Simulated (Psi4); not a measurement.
**SO (sulfur oxide) at UMN15/cc-pVQZ-DK (sfX2C, sweep point 3)**

What is the vertical ionisation energy of SO (sulfur oxide) at UMN15/cc-pVQZ-DK (sfX2C, sweep point 3)? 

The results are computed with Psi4 1.11.

## 1. The structure to begin with

SO has 2 atoms, charge 0, and is taken as a triplet. As SMILES, `O=S`. The bond length is the measured one.

Bond lengths: O1–S2 1.481 Å.

## 2. The energy at UMN15/cc-pVQZ-DK (sfX2C, sweep point 3)

calc.inp reads:

```
memory 1600 MB

molecule system {
  0 3
  O      0.000000     0.000000     0.000000
  S      0.000000     0.000000     1.481087
  symmetry c1
}

set {
  basis                cc-pVQZ-DK
  reference            uks
  puream               true
  scf_type             pk
  dft_radial_points    99
  dft_spherical_points 590
  maxiter              150
  relativistic         x2c
}

energy_value = energy("mn15")
```

Command:

```console
$ psi4 calc.inp calc.out -n 1
```

calc.out:

```text
[...]
  Running in c1 symmetry.
[...]
  Nuclear repulsion =   45.733088580049660
[...]
  Multiplicity = 3
[...]
  Nalpha       = 13
  Nbeta        = 11
[...]
    Number of basis functions: 114
[...]
    WARNING: The X2C and Dirac Hamiltonians have substatially different eigenvalues!
             This is probably caused by the recontraction of the basis set.
[...]
   @UKS iter   1:  -474.41720467136298   -2.31779e-01   5.18512e-03 DIIS/ADIIS
[...]
   @UKS iter   9:  -474.53848009168001   -3.93088e-08   2.45485e-07 DIIS
[...]
   @S^2 Observed:                2.006737451E+00
[...]
    Orbital Energies [Eh]
    ---------------------
    Alpha Occupied:
       1A    -88.378454     2A    -18.910799     3A     -7.868903
       4A     -6.012865     5A     -6.010954     6A     -6.010954
       7A     -1.130527     8A     -0.719749     9A     -0.506476
      10A     -0.506476    11A     -0.502970    12A     -0.300740
      13A     -0.300740
    Alpha Virtual:
      14A      0.034222    15A      0.197820    16A      0.212928
      17A      0.212928    18A      0.255734    19A      0.255734
      20A      0.268341    21A      0.359048    22A      0.359048
      23A      0.397856    24A      0.514072    25A      0.514072
[...]
  @UKS Final Energy:  -474.53848009168001
   => Energetics <=
    Nuclear Repulsion Energy =             45.7330885800496603
    One-Electron Energy =                -745.1012127332062391
    Two-Electron Energy =                 244.4885933332496393
    DFT Exchange-Correlation Energy =     -19.6589492717730536
    Empirical Dispersion Energy =           0.0000000000000000
    VV10 Nonlocal Energy =                  0.0000000000000000
    Total Energy =                       -474.5384800916800145
[...]
 Multipole Moments:
 ------------------------------------------------------------------------------------
     Multipole            Electronic (a.u.)      Nuclear  (a.u.)        Total (a.u.)
 ------------------------------------------------------------------------------------
 L = 1.  Multiply by 2.5417464519 to convert [e a0] to [Debye]
 Dipole X            :         -0.0000000            0.0000000           -0.0000000
 Dipole Y            :         -0.0000000            0.0000000           -0.0000000
 Dipole Z            :          0.6317956            0.0082894            0.6400850
 Magnitude           :                                                    0.6400850
[...]
```

Run time: 30 s. Hardware: 1 thread of Intel Xeon Platinum 8488C (Sapphire Rapids), shared host; peak memory 0.88 GiB.

## 3. The doublet cation

input.dat reads:

```
memory 1600 mb

molecule mol {
  1 2
  O      0.000000     0.000000     0.000000
  S      0.000000     0.000000     1.481087
  symmetry c1
}

set {
  basis cc-pVQZ-DK
  reference uks
  puream true
  scf_type pk
  dft_radial_points 99
  dft_spherical_points 590
  maxiter 150
  relativistic x2c
}

energy('mn15')
print_variables()
```

Command:

```console
$ psi4 -i input.dat -o output.dat -n 1
```

output.dat:

```text
[...]
  Running in c1 symmetry.
[...]
  Nuclear repulsion =   45.733088580049660
[...]
  Multiplicity = 2
[...]
  Nalpha       = 12
  Nbeta        = 11
[...]
    Number of basis functions: 114
[...]
    WARNING: The X2C and Dirac Hamiltonians have substatially different eigenvalues!
             This is probably caused by the recontraction of the basis set.
[...]
   @UKS iter   1:  -474.02516734777674    1.60258e-01   4.71014e-03 DIIS/ADIIS
[...]
   @UKS iter  10:  -474.14878884591718   -1.68805e-07   3.85745e-07 DIIS
[...]
   @S^2 Observed:                7.531611819E-01
[...]
    Orbital Energies [Eh]
    ---------------------
    Alpha Occupied:
       1A    -88.782759     2A    -19.294092     3A     -8.264930
       4A     -6.414877     5A     -6.406177     6A     -6.403802
       7A     -1.477088     8A     -1.055790     9A     -0.842112
      10A     -0.838034    11A     -0.812147    12A     -0.634007
    Alpha Virtual:
      13A     -0.478659    14A     -0.270169    15A     -0.040711
      16A     -0.038292    17A     -0.033132    18A     -0.009877
      19A      0.000322    20A      0.032413    21A      0.060155
      22A      0.069759    23A      0.160125    24A      0.277681
      25A      0.282268    26A      0.351930    27A      0.584078
[...]
  @UKS Final Energy:  -474.14878884591718
   => Energetics <=
    Nuclear Repulsion Energy =             45.7330885800496603
    One-Electron Energy =                -736.2536785274775184
    Two-Electron Energy =                 235.8080229209037384
    DFT Exchange-Correlation Energy =     -19.4362218193930225
    Empirical Dispersion Energy =           0.0000000000000000
    VV10 Nonlocal Energy =                  0.0000000000000000
    Total Energy =                       -474.1487888459171813
[...]
 Multipole Moments:
 ------------------------------------------------------------------------------------
     Multipole            Electronic (a.u.)      Nuclear  (a.u.)        Total (a.u.)
 ------------------------------------------------------------------------------------
 L = 1.  Multiply by 2.5417464519 to convert [e a0] to [Debye]
 Dipole X            :         -0.0000000            0.0000000           -0.0000000
 Dipole Y            :         -0.0000000            0.0000000           -0.0000000
 Dipole Z            :          0.9241867            0.0082894            0.9324761
 Magnitude           :                                                    0.9324761
[...]
```

It took 28 s on 1 thread of Intel Xeon Platinum 8488C (Sapphire Rapids), shared host; peak memory 0.86 GiB.

## 4. Outcome

Level: UMN15/cc-pVQZ-DK (sfX2C, sweep point 3).

| quantity | value |
| --- | --- |
| triplet SO: total energy | -474.53848 Eh |
| triplet SO: dipole moment | 1.63 D |
| triplet SO: HOMO energy (highest over α and β) | -8.18 eV |
| triplet SO: LUMO energy (lowest over α and β) | -2.69 eV |
| triplet SO: ⟨S²⟩ | 2.007 |
| doublet cation: total energy | -474.14879 Eh |
| doublet cation: HOMO energy (highest over α and β) | -17.25 eV |
| doublet cation: LUMO energy (lowest over α and β) | -13.02 eV |
| doublet cation: ⟨S²⟩ | 0.753 |
| vertical ionisation energy (to the doublet cation) | 10.604 eV |

**Reading.** The vertical ionisation energy comes to 10.60 eV (1023 kJ/mol).
